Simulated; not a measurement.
in.yaml

```yaml
crystal:
  periodic: [false, false, false]
  atoms:
    - {symbol: Ge, position_ang: [-0.049282, 0.000000, 0.562797]}
    - {symbol: N, position_ang: [0.150849, 0.000001, -3.068693]}
    - {symbol: H, position_ang: [0.727710, -1.258240, 1.042073]}
    - {symbol: H, position_ang: [0.727709, 1.258240, 1.042074]}
basis:
  gaussian: {orbitals: cc-pVDZ}
magnetization: {spin_polarized: false, initial_magnetization: 3}
correlation: {active_space: {window: {electrons: 7, orbitals: 6}}}
accuracy: high
```

```sh
$ dft run in.yaml --threads 1 --pin off --events-out ev --progress --plain --max-ram 2393MiB
```

Output:

```
1012 factors; integrals over basis functions are off by at most 6.4e-9 eV
mean field evaluation 1: about -57977.4718 eV, gradient 1.5e1 eV
mean field evaluation 2: about -57977.4814 eV, gradient 1.5e1 eV
mean field evaluation 4: about -57980.0032 eV, gradient 9.2e0 eV
mean field evaluation 8: about -57982.6865 eV, gradient 6.7e-1 eV
mean field evaluation 16: about -57982.7131 eV, gradient 9.5e-8 eV
mean field evaluation 32: about -57977.4907 eV, gradient 1.5e1 eV
mean field -57982.71306839 eV, -2130.8254031689 hartree, gradient 4.6e-8 eV, S^2 3.750000; 1 other end points of the search recorded, 0 dependent functions left out
reference -57982.71306839 eV, -2130.8254031689 hartree; 22, 19 occupied and 29, 32 virtual orbitals, 1012 factors
state -57983.20452796 eV, -2130.8434639750 hartree
Total energy: -57983.20452796 eV, -2130.8434639750 hartree
```

Natural occupations: 1.9997 1.9237 1.0002 1.0000 1.0000 0.0764.

Ran on 1 thread of Arm Neoverse V1, shared host: 11 s wall, 0.15 GiB peak host memory.
